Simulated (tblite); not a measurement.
Compound: isoxazole, C₃H₃NO.
SMILES with atom numbers: `[cH:1]1[cH:2][n:3][o:4][cH:5]1` (hydrogens: H6 on C1; H7 on C2; H8 on C5)

Computed with GFN2-xTB (tblite), gas phase: Langevin dynamics at 300 K from the optimised GFN2-xTB geometry, time step 0.5 fs, friction 0.01 fs⁻¹, 2000 steps. The instantaneous temperature is 2·E(kin)/(3Nk) with all 3N coordinates.

```csv
t (fs),T (K),E(pot) above start (eV),C1–C2 (Å),C2–N3 (Å),N3–O4 (Å),O4–C5 (Å),C1–C5 (Å),C1–H6 (Å)
0,234,0.000,1.414,1.303,1.349,1.334,1.363,1.069
50,151,0.152,1.446,1.281,1.329,1.324,1.370,1.092
100,291,0.107,1.414,1.302,1.378,1.356,1.365,1.059
150,141,0.147,1.425,1.320,1.314,1.293,1.348,1.074
200,222,0.183,1.441,1.348,1.390,1.315,1.355,1.032
250,183,0.237,1.439,1.289,1.350,1.339,1.403,1.044
300,324,0.094,1.419,1.305,1.338,1.318,1.368,1.061
350,237,0.133,1.426,1.309,1.356,1.337,1.359,1.068
400,326,0.274,1.450,1.278,1.326,1.332,1.359,1.101
450,316,0.303,1.446,1.292,1.363,1.334,1.338,1.086
500,468,0.253,1.443,1.274,1.304,1.353,1.341,1.020
550,338,0.380,1.390,1.303,1.387,1.307,1.356,1.119
600,439,0.266,1.405,1.309,1.351,1.301,1.400,1.091
650,334,0.307,1.401,1.316,1.370,1.368,1.370,1.057
700,314,0.409,1.451,1.277,1.351,1.396,1.380,1.058
750,420,0.123,1.407,1.333,1.339,1.340,1.340,1.093
800,430,0.185,1.392,1.297,1.368,1.327,1.373,1.077
850,301,0.233,1.399,1.279,1.364,1.308,1.405,1.075
900,275,0.172,1.408,1.339,1.328,1.332,1.351,1.088
950,295,0.248,1.383,1.322,1.343,1.357,1.370,1.101
1000,419,0.168,1.406,1.292,1.366,1.325,1.409,1.039
```

**Question.** From 500 fs on, how do temperature and potential energy compare with equipartition?

**Answer.** The mean temperature of these 11 frames is 367 K against the target 300 K, and the mean potential energy 0.25 eV against 18 × kT/2 = 0.23 eV for 18 classical harmonic modes. For 8 atoms in a canonical ensemble the temperature itself scatters by T·√(2/(3N)) = 87 K; here its standard deviation is 66 K. These frames run hotter than the target by 22 %; at their own mean temperature equipartition would give 0.28 eV. The whole run lasts only 10 friction times of 100 fs, so these averages carry a wide statistical error.

**Question.** What are the kinetic and total energies of the listed frame with the highest potential energy?

**Answer.** The one at 700 fs, 0.409 eV above the start. Its kinetic energy is 3NkT/2 = 0.325 eV at 314 K, so the sum is 0.73 eV; over the listed frames the sum runs from 0.24 to 0.74 eV, since the thermostat adds and removes energy.

**Question.** How much do the listed bonds fluctuate from 500 fs on?

**Answer.** 
| bond | at the start (Å) | mean (Å) | standard deviation (Å) |
| --- | --- | --- | --- |
| C1–C2 | 1.414 | 1.408 | 0.020 |
| C2–N3 | 1.303 | 1.304 | 0.021 |
| N3–O4 | 1.349 | 1.352 | 0.022 |
| O4–C5 | 1.334 | 1.338 | 0.028 |
| C1–C5 | 1.363 | 1.372 | 0.023 |
| C1–H6 | 1.069 | 1.074 | 0.027 |

The motion is classical and holds no zero-point motion.

The cost below is that of the whole dynamics run. Hardware: an Arm Neoverse N1 with one thread (shared host). Cost: 9.1 s, 0.18 GiB resident at most.
